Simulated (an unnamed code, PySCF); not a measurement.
Species: C4H8Cl2, charge 0, multiplicity 1. 
Coordinates optimised at B3LYP-D3(BJ)/def2-TZVP (unnamed code):
SMILES: C[C@H](Cl)CCCl
```xyz
14

C     -2.3265     0.7480     0.5144
C     -0.9958     0.2045     0.0361
C      0.1046     0.3336     1.0767
C      1.4816    -0.1025     0.6208
Cl     2.1038     0.9384    -0.7235
Cl    -1.1968    -1.5530    -0.4249
H     -2.2255     1.8138     0.7343
H     -3.0951     0.6250    -0.2470
H     -2.6534     0.2373     1.4212
H     -0.6912     0.6879    -0.8893
H     -0.1643    -0.2606     1.9556
H      0.1448     1.3798     1.3929
H      1.4753    -1.1200     0.2408
H      2.2061    -0.0175     1.4261
```

PBE beside other levels, property by property. Cores are frozen in the correlated levels unless marked. UHF or UKS for open shells. No spin-orbit coupling. No relativistic terms. CBS marks a two-point X^-3 extrapolation of the correlation energy; Hartree-Fock from the larger set. [CCSD(T)-MP2]/basis is that difference in the basis named. Rows marked 298 K are enthalpies with B3LYP-D3(BJ) harmonic zero-point and thermal terms. Enthalpies of formation rest on the atoms' values in the G2/97 table (older ones for B and Si), with no core term in the frozen-core levels. Vertical energies are electronic, to the SCF solution reached for that spin. Frequencies are from the unnamed code or PySCF. The coupled-cluster column (unnamed code) is a level with limits of its own: (a) RI-MP2/CBS(aug-cc-pV(T+d)Z,aug-cc-pV(Q+d)Z)+[CCSD(T)-MP2]/aug-cc-pV(T+d)Z; (b) RI-MP2/CBS(cc-pV(T+d)Z,cc-pV(Q+d)Z)+[CCSD(T)-MP2]/cc-pV(T+d)Z; (c) CCSD(T)/CBS(cc-pV(T+d)Z,cc-pV(Q+d)Z).

```
property                                                                          PBE/def2-TZVPD (unnamed code)  r2SCAN/def2-TZVPD (unnamed code)  B3LYP-D3(BJ)/def2-TZVPD (unnamed code + dftd3)  CAM-B3LYP/def2-TZVPD (unnamed code)  coupled cluster  measured
--------------------------------------------------------------------------------  -----------------------  --------------------------  ----------------------------------------  -----------------------------  ---------------  --------
C-H bond dissociation enthalpy, 298 K, to [CH2][C@H](Cl)CCCl + H atom (kcal/mol)                     96.4                        95.5                                      98.7                           99.6        102.3 (c)         -
C-C bond dissociation enthalpy, 298 K, to C[CH]Cl + [CH2]CCl (kcal/mol)                              79.1                        76.4                                      80.5                           79.6         89.5 (b)         -
C-H bond dissociation enthalpy, 298 K, to C[C](Cl)CCCl + H atom (kcal/mol)                           89.9                        89.6                                      93.2                           93.5         97.1 (c)         -
enthalpy of formation at 298 K by atomisation (kcal/mol)                                            -66.1                       -48.4                                     -44.6                          -40.3        -46.5 (c)     -46.6
vertical ionisation energy to the doublet (eV)                                                       9.74                        9.97                                     10.24                          10.68        11.10 (a)         -
vertical triplet-singlet gap (eV)                                                                    6.14                        6.29                                      6.45                           6.59         6.76 (a)         -
C-C bond dissociation enthalpy, 298 K, to [CH3] (CH3) + Cl[CH]CCCl (kcal/mol)                        84.5                        79.7                                      83.9                           83.3         90.3 (b)         -
C-H bond dissociation enthalpy, 298 K, to C[C@H](Cl)[CH]CCl + H atom (kcal/mol)                      91.3                        91.5                                      94.5                           95.7         99.8 (c)         -
```

Measured values: CRC Handbook, as tabulated in the package chemicals; they hold spin-orbit effects, and any other conformers, which all levels lack, and core correlation, which the frozen-core levels lack. This is an older compilation, not checked against later work.

As the rows show:
- C-H bond dissociation enthalpy, 298 K, to [CH2][C@H](Cl)CCCl + H atom: PBE lies 5.9 kcal/mol below coupled cluster.
- C-C bond dissociation enthalpy, 298 K, to C[CH]Cl + [CH2]CCl: PBE lies 10.4 kcal/mol below coupled cluster.
- C-H bond dissociation enthalpy, 298 K, to C[C](Cl)CCCl + H atom: PBE lies 7.2 kcal/mol below coupled cluster.
- enthalpy of formation at 298 K by atomisation: PBE lies 19.5 kcal/mol below the measured value.
- vertical ionisation energy to the doublet: PBE lies 1.36 eV below coupled cluster.
- vertical triplet-singlet gap: PBE lies 0.62 eV below coupled cluster.
- C-C bond dissociation enthalpy, 298 K, to [CH3] (CH3) + Cl[CH]CCCl: PBE lies 5.8 kcal/mol below coupled cluster.
- C-H bond dissociation enthalpy, 298 K, to C[C@H](Cl)[CH]CCl + H atom: PBE lies 8.5 kcal/mol below coupled cluster.
